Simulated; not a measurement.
Input (FCI/STO-3G):

Input:
```yaml
crystal:
  periodic: [false, false, false]
  atoms:
    - {symbol: N, position_ang: [-0.01174625, 0.81294535, 0.09531191]}
    - {symbol: N, position_ang: [-0.00018216, -0.67601727, -0.08700131]}
    - {symbol: H, position_ang: [-0.81512924, 1.06903052, -0.49699109]}
    - {symbol: H, position_ang: [-0.03991350, -1.09453720, 0.84805997]}
    - {symbol: H, position_ang: [0.93854167, -0.93298988, -0.40924308]}
basis:
  gaussian:
    orbitals: STO-3G
total_charge: -1
magnetization: {spin_polarized: false}
correlation: {method: fci, electrons: outside_noble_gas}
```

Output:

```
Functional definition: HF
integrals: 0.00 GiB planned
207 factors; integrals over basis functions are off by at most 2.8e-8 eV
mean field: 0.04 GiB planned
mean field evaluation 1: about -2962.0778 eV, gradient 2.0e1 eV
mean field evaluation 2: about -2962.2160 eV, gradient 2.0e1 eV
mean field evaluation 4: about -2963.7744 eV, gradient 1.4e0 eV
mean field evaluation 8: about -2963.7842 eV, gradient 1.2e-5 eV
mean field -2963.78417354 eV, -108.9170594524 hartree, gradient 1.7e-6 eV, S^2 0.000000; 0 other end points of the search recorded, 0 dependent functions left out
2 core orbitals not correlated
reference -2963.78417354 eV, -108.9170594524 hartree; 7, 7 occupied and 4, 4 virtual orbitals, 207 factors
configuration interaction: 0.05 GiB planned
state -2966.63996243 eV, -109.0220077584 hartree
Total energy: -2966.63996243 eV, -109.0220077584 hartree
```

It need not be the lowest isomer of its formula. Whether it binds its extra electron was not tested at this geometry.
